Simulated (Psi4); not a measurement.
**C3HF3 (3,3,3-trifluoroprop-1-yne): CCSD/cc-pVDZ**

Aim: the energy change on altering one bond length of C3HF3 (3,3,3-trifluoroprop-1-yne) at CCSD/cc-pVDZ, from 2 runs. 

The calculation is run with Psi4 1.11.

1 further run of the same task is left out (set aside as unsound or not needed).

## Step 1: The system as given

The species is C3HF3 (7 atoms), meant as a singlet with charge 0. SMILES: `C#CC(F)(F)F`. The coordinates come from a PBE0-D4/def2-TZVP relaxation.

Bond lengths: C1–C2 1.195 Å, C2–C3 1.461 Å, C3–F4 1.335 Å, C3–F5 1.335 Å, C3–F6 1.335 Å, C1–H7 1.066 Å. Angles: C1–C2–C3 180.0°, C2–C3–F4 111.2°, C2–C3–F5 111.2°, C2–C3–F6 111.2°, F4–C3–F5 107.7°, F4–C3–F6 107.7°, F5–C3–F6 107.7°, C2–C1–H7 180.0°.

## Step 2: The energy at CCSD/cc-pVDZ

c3hf3.in reads:

```
memory 2.2 GB

molecule {
  0 1
  C      1.240120    -1.224310     0.056870
  C      0.389860    -0.384860     0.017830
  C     -0.649470     0.641190    -0.029790
  F     -1.829820     0.117340    -0.368360
  F     -0.353670     1.586810    -0.924540
  F     -0.794980     1.236310     1.156350
  H      1.997970    -1.972480     0.091640
  units angstrom
  symmetry c1
}

set globals {
  reference rhf
  puream true
  e_convergence 1e-09
  d_convergence 1e-08
  scf_type pk
  num_frozen_docc 6
}

result, w = energy("ccsd/cc-pVDZ", return_wfn=True)
print_variables()
```

On the command line:

```sh
psi4 c3hf3.in c3hf3.out -n 1
```

c3hf3.out:

```text
[...]
  Running in c1 symmetry.
[...]
  Nuclear repulsion =  231.021486174478355
[...]
  Multiplicity = 1
[...]
  Nalpha       = 23
  Nbeta        = 23
[...]
    Number of basis functions: 89
[...]
   @RHF iter   1:  -412.33146410003252   -8.31979e-01   6.05591e-03 ADIIS/DIIS
[...]
   @RHF iter  11:  -412.45419774906782   -5.05906e-12   4.74222e-09 DIIS
[...]
    Orbital Energies [Eh]
    ---------------------
    Doubly Occupied:
       1A    -26.351472     2A    -26.351471     3A    -26.351446
       4A    -11.541944     5A    -11.291480     6A    -11.278458
       7A     -1.748702     8A     -1.648931     9A     -1.648930
      10A     -1.100747    11A     -0.997123    12A     -0.875594
      13A     -0.835742    14A     -0.835742    15A     -0.751069
      16A     -0.717071    17A     -0.717070    18A     -0.668170
      19A     -0.668169    20A     -0.651990    21A     -0.634129
      22A     -0.448015    23A     -0.448014
[...]
  @RHF Final Energy:  -412.45419774906782
   => Energetics <=
    Nuclear Repulsion Energy =            231.0214861744783548
    One-Electron Energy =               -1029.8284063822677581
    Two-Electron Energy =                 386.3527224587215869
    Total Energy =                       -412.4541977490678164
[...]
 Multipole Moments:
 ------------------------------------------------------------------------------------
     Multipole            Electronic (a.u.)      Nuclear  (a.u.)        Total (a.u.)
 ------------------------------------------------------------------------------------
 L = 1.  Multiply by 2.5417464519 to convert [e a0] to [Debye]
 Dipole X            :         -3.0800993            3.8209523            0.7408530
 Dipole Y            :          3.0408004           -3.7721937           -0.7313933
 Dipole Z            :         -0.1412294            0.1752039            0.0339746
 Magnitude           :                                                    1.0416110
[...]
      * MP2 total energy                      = -413.384397827890609
[...]
      * CCSD total energy                     = -413.403076926876906
[...]
```

Run time: 23 s. Hardware: 1 thread of Intel Xeon 6975P-C (Granite Rapids), shared host; peak memory 0.57 GiB.

## Step 3: The distorted shape

run_ase.py reads:

```python
import numpy as np
from ase.calculators.psi4 import Psi4
from ase import Atoms

a = Atoms(['C', 'C', 'C', 'F', 'F', 'F', 'H'], positions=[
    [1.283771, -1.402836, -0.298953],
    [0.433511, -0.563386, -0.337993],
    [-0.605819, 0.462664, -0.385613],
    [-1.786169, -0.061186, -0.724183],
    [-0.310019, 1.408284, -1.280363],
    [-0.794980, 1.236310, 1.156350],
    [2.041621, -2.151006, -0.264183],
])
calc = Psi4(atoms=a, method='ccsd', basis='cc-pVDZ', memory='2200MB', num_threads=1, charge=0, multiplicity=1, label='c3hf3')
calc.psi4.set_options({'puream': True, 'e_convergence': 1e-09, 'd_convergence': 1e-08, 'scf_type': 'pk', 'num_frozen_docc': 6})
a.calc = calc

print(f'energy: {a.get_potential_energy():.6f} eV')
```

On the command line:

```sh
python run_ase.py
```

c3hf3.dat:

```text
[...]
  Running in c1 symmetry.
[...]
  Nuclear repulsion =  218.459156736790419
[...]
  Multiplicity = 1
[...]
  Nalpha       = 23
  Nbeta        = 23
[...]
    Number of basis functions: 89
[...]
   @RHF iter   1:  -412.20951118502364   -1.25207e+00   6.85082e-03 ADIIS/DIIS
[...]
   @RHF iter  14:  -412.37764390901111   -1.21645e-11   6.85052e-09 DIIS
[...]
    Orbital Energies [Eh]
    ---------------------
    Doubly Occupied:
       1A    -26.385703     2A    -26.385684     3A    -26.282227
       4A    -11.577869     5A    -11.312314     6A    -11.299619
       7A     -1.744186     8A     -1.673455     9A     -1.514931
      10A     -1.117840    11A     -1.007995    12A     -0.871764
      13A     -0.832229    14A     -0.800083    15A     -0.766736
      16A     -0.720811    17A     -0.692577    18A     -0.688897
      19A     -0.605153    20A     -0.603495    21A     -0.584878
      22A     -0.464850    23A     -0.462280
[...]
  @RHF Final Energy:  -412.37764390901111
   => Energetics <=
    Nuclear Repulsion Energy =            218.4591567367904190
    One-Electron Energy =               -1004.8824462318164024
    Two-Electron Energy =                 374.0456455860148708
    Total Energy =                       -412.3776439090111126
[...]
 Multipole Moments:
 ------------------------------------------------------------------------------------
     Multipole            Electronic (a.u.)      Nuclear  (a.u.)        Total (a.u.)
 ------------------------------------------------------------------------------------
 L = 1.  Multiply by 2.5417464519 to convert [e a0] to [Debye]
 Dipole X            :         -2.9339334            3.8454341            0.9115007
 Dipole Y            :          2.7302312           -3.8723206           -1.1420894
 Dipole Z            :         -0.5738142           -0.0243606           -0.5981748
 Magnitude           :                                                    1.5789284
[...]
      * MP2 total energy                      = -413.329639837108004
[...]
      * CCSD total energy                     = -413.344668474164848
```

The script printed:

```text
energy: -11247.681335 eV
```

Wall time 23 s (1 thread of Intel Xeon 6975P-C (Granite Rapids), shared host); peak memory 0.57 GiB.

## Step 4: Results

At CCSD/cc-pVDZ, 6 core orbitals frozen:

| quantity | value |
| --- | --- |
| first shape: total energy | -413.40308 Eh |
| first shape: HOMO energy (Hartree–Fock orbitals) | -12.19 eV |
| first shape: LUMO energy (Hartree–Fock orbitals) | 4.18 eV |
| first shape: HOMO–LUMO gap (Hartree–Fock orbitals) | 16.37 eV |
| first shape: correlation energy (6 core orbitals frozen) | -948.9 mEh |
| first shape: T1 diagnostic | 0.012 |
| distorted shape: total energy | -413.34467 Eh |
| distorted shape: HOMO energy (Hartree–Fock orbitals) | -12.58 eV |
| distorted shape: LUMO energy (Hartree–Fock orbitals) | 2.28 eV |
| distorted shape: HOMO–LUMO gap (Hartree–Fock orbitals) | 14.86 eV |
| distorted shape: correlation energy (6 core orbitals frozen) | -967.0 mEh |
| distorted shape: T1 diagnostic | 0.015 |
| energy change with the C3–F6 bond stretched from 1.335 to 1.735 Å | 1.589 eV |

In words: With the C3–F6 bond stretched from 1.335 to 1.735 Å the energy rises by 1.59 eV (153 kJ/mol). The first shape isn't relaxed at this level, so the change isn't measured from a minimum.
